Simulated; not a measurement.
2H WS₂

The numbers are results of dielectric-dependent PBE hybrid (PAW), not measurements.

Numerical settings: plane-wave cutoff 460 eV, 9×9×2 k mesh (along the axes of the cell as run), Fermi–Dirac smearing 0.01 eV, no spin polarisation, exact-exchange fraction 0.089 as found, scalar-relativistic PAW data made under PBE.

Cell: measured lattice: a = b = 3.153 Å, c = 12.323 Å, α = β = 90.00°, γ = 120.00°.

```
Property                                       Value
-------------------------------------------  -------
band gap                                     1.38 eV
smallest direct gap on the k points sampled  2.22 eV
direct gap at Γ                              2.78 eV
```

Note: cell and atoms aren't relaxed at this level (largest force component 0.07 eV/Å, pressure 3.4 GPa).

Spin–orbit coupling is not included.

Static lattice: no zero-point or thermal effects.

The result took about 10 core-minutes (a rough figure).
